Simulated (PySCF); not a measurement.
A species of formula C5H9Cl has this rotational fingerprint, computed with PBE0/pcSseg-1 in PySCF (dipole) on a GFN2-xTB geometry, gas phase:

| Item | Value |
| --- | --- |
| Rotational constants | A = 7718, B = 1068, C = 996.2 MHz |
| Dipole components | \|μa\| = 2.25 D, \|μb\| = 0.40 D, \|μc\| = 0.52 D |
| Inertial defect | -31.27 u·Å² |
| κ | -0.98 |

Task: Which structure is it? (One computed conformer of each.)
A. `[CH3:1]/[CH:2]=[CH:3]\[CH2:4][CH2:5][Cl:6]` with C2–C3–C4–C5 106°, C3–C4–C5–Cl6 178°
B. `[CH3:1]/[CH:2]=[C:3](/[CH3:4])[CH2:5][Cl:6]` with C2–C3–C5–Cl6 -94°
C. `[CH2:1]=[C:2]([CH3:3])[CH2:4][CH2:5][Cl:6]` with C1–C2–C4–C5 108°, C2–C4–C5–Cl6 -178°
D. `[CH2:1]=[CH:2][C@H:3]([Cl:4])[CH2:5][CH3:6]` with C1–C2–C3–Cl4 -113°, C2–C3–C5–C6 -175°

Result: A. It is C/C=C\CCCl, a near-prolate asymmetric top, point group C1. The candidates at the same level (rigid rotor, commonest isotopes):

```csv
SMILES,A (MHz),B (MHz),C (MHz),μa (D),μb (D),μc (D),Δ (u·Å²),point group,rotor
C/C=C(/C)CCl,3499,2006,1432,1.84,0.44,1.02,-43.48,C1,asymmetric top
C=C[C@H](Cl)CC,3529,2088,1435,0.40,2.06,0.14,-32.94,C1,asymmetric top
C=C(C)CCCl,7162,1199,1093,2.02,0.56,0.44,-29.90,C1,near-prolate asymmetric top
C/C=C\CCCl,7718,1068,996.2,2.25,0.40,0.52,-31.27,C1,near-prolate asymmetric top
```

`C/C=C(/C)CCl` has B 88 % too high; `C=C[C@H](Cl)CC` has B 95 % too high; `C=C(C)CCCl` has B 12 % too high. No structure here is proved a minimum.

Run times: 4 timed runs behind this (PBE0/pcSseg-1 NMR shielding; inputs of 15 atoms) needed 16 to 18 s of wall time each, on one thread of Arm Neoverse V1 (where recorded). Some hosts were shared, so the times are rough.
